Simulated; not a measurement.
Basis-set extrapolation for C4H7N (`C=C=C(C)N`) (PBE0-D4/def2-TZVP geometry, frozen core). Multiplicity 1, RHF reference.

```
                      def2-TZVPP   def2-QZVPP
                 HF  -210.014027  -210.023637
    MP2 correlation    -0.860477    -0.916758
CCSD(T) correlation    -0.939129      not run
```

Energies in hartree. Use E(X) = E(∞) + A·exp(−7.88·√X) for Hartree–Fock and E(X) = E(∞) + B·X^(−2.97) for correlation, with X = 3 and 4, and add CCSD(T) minus MP2 of the smaller set to the MP2 limit.

Q: What is the CCSD(T) energy at the basis-set limit?

A: HF limit: -210.023637 + (-0.009610) × 0.13774 = -210.02496. MP2 limit: -0.916758 + (-0.056281) × 0.74074 = -0.95845. Higher-order term: -0.939129 − (-0.860477) = -0.07865. Total: -211.06206 hartree, 285.9 kJ/mol below CCSD(T)/def2-TZVPP.

Wall times of runs on this molecule (12 atoms): PBE0-D4/def2-QZVPP single point, 4.4 s; PBE0-D4/def2-TZVP vibrational analysis, 93 s. They ran on 4 threads of Intel Xeon Platinum 8581C. The hosts were shared, so the times are rough. The program was a development build.
